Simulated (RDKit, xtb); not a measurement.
Molecule: methyl formate, C$_{2}$H$_{4}$O$_{2}$, charge 0, multiplicity 1. SMILES: COC=O

Atoms: C1, O2, O3, H4, C5, H6, H7, H8. Bonds: C1-O2, C1-O3, C1-H4, O3-C5, C5-H6, C5-H7, C5-H8.

Optimised bond lengths (Å) and angles (degrees) at several levels: GFN-FF with xtb; UFF with RDKit; GFN2-xTB with xtb.

```
coordinate  GFN-FF    UFF  GFN2-xTB
----------  ------  -----  --------
C1-O2        1.202  1.260         ?
C1-O3        1.347  1.397         ?
C1-H4        1.082  1.081         ?
O3-C5        1.390  1.423         ?
C5-H6        1.093  1.109         ?
C5-H7        1.094  1.111         ?
O2-C1-O3     127.1  121.1         ?
O2-C1-H4     117.1  119.5         ?
```

Q: Some entries are withheld; supply them.

A: 
- C1-O2, GFN2-xTB: 1.195
- C1-O3, GFN2-xTB: 1.321
- C1-H4, GFN2-xTB: 1.103
- O3-C5, GFN2-xTB: 1.426
- C5-H6, GFN2-xTB: 1.087
- C5-H7, GFN2-xTB: 1.091
- O2-C1-O3, GFN2-xTB: 126.5
- O2-C1-H4, GFN2-xTB: 124.7
